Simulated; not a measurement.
# PH2+ (triplet): inputs that go wrong at distance P1–H2 = 1.105 Å

1 input is run for PH2+ (triplet) as typed; the log has to tell whether the result can be used and what must change.

Program: an electronic-structure code, Gaussian basis. Level of theory: the settings change from run to run. These are calculated values, not measurements.

20 further runs of the same task are left out: 16 that didn't finish, 4 set aside as unsound or not needed.

## (1) What is computed

The geometry derives from a PBE0/def2-TZVP stationary point (not a proven minimum). One bond is set to the value named and the two fragments are kept rigid.

3 atoms, charge 1, spin multiplicity 3.

Atoms are counted from 1 here; the program's logs count them from 0.

Bond lengths: P1–H2 1.105 Å, P1–H3 1.416 Å. Angles: H2–P1–H3 122.2°.

## (2) Try 1

The input, in.yaml:

```yaml
crystal:
  periodic: [false, false, false]
  atoms:
    - {symbol: P, position_ang: [0.000000, -0.037221, -0.008320]}
    - {symbol: H, position_ang: [0.000000, 0.496749, -0.975740]}
    - {symbol: H, position_ang: [0.000000, 0.647044, 1.231398]}
basis:
  gaussian: {orbitals: aug-cc-pVDZ}
total_charge: 1
magnetization: {spin_polarized: false, initial_magnetization: 2}
correlation: {method: sc_nevpt2, electrons: all, active_space: {window: {electrons: 4, orbitals: 4}, states: [{multiplicity: 3, weights: [1, 1]}], root: 5}}
```

The run is started by

```
$ dft run in.yaml --threads 1 --pin off --events-out ev --progress --plain --max-ram 2393MiB
```

The program printed:

```text
Error: the active space averages no state 5, counted from zero
```

It took 0.03 s on 1 thread of Arm Neoverse V2, shared host.

What is wrong: The run was refused. The root asked for lies beyond the states averaged. To mend it, average more states or name a lower root.

## (3) Summary

| try | level | ended | cause | time |
| --- | --- | --- | --- | --- |
| 1 | NEVPT2(4,4)/aug-cc-pVDZ | refused | the root asked for lies beyond the states averaged | 0.03 s |

1 refused.
